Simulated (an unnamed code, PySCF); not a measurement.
This PySCF input computes a B3LYP/def2-TZVPD energy:

```python
from pyscf import gto, scf, dft

mol = gto.M(
    atom='''
    F    -1.02012856   -0.25279695    0.03047619
    C    -0.03126398    0.59606588    0.00107136
    F     1.04097121   -0.14458031   -0.03119043
    ''',
    basis='def2-tzvpd',
    charge=0,
    spin=0,
    verbose=4,
)

mf = dft.RKS(mol, xc='b3lyp').density_fit(auxbasis='def2-universal-jkfit')
mf.grids.level = 3
mf.conv_tol = 1e-9
mf.max_cycle = 100
mf.max_memory = 1500
mf.kernel()
if not mf.converged:
    mf = mf.newton()
    mf.kernel(mf.make_rdm1())
mf.analyze()
```

**Question.** Write an input for the same energy in the unnamed code and say what it gives.

**Answer.** 
Unnamed-code input:
```yaml
crystal:
  periodic: [false, false, false]
  atoms:
    - {symbol: F, position_ang: [-1.02012856, -0.25279695, 0.03047619]}
    - {symbol: C, position_ang: [-0.03126398, 0.59606588, 0.00107136]}
    - {symbol: F, position_ang: [1.04097121, -0.14458031, -0.03119043]}
basis:
  gaussian:
    orbitals: def2-TZVPD
hamiltonian:
  xc: {name: B3LYP}
output: {forces: true}
```
It gives -237.80813 Eh, and PySCF -237.80817 Eh, a difference of 0.04 mEh, from the treatment of integrals and grids.
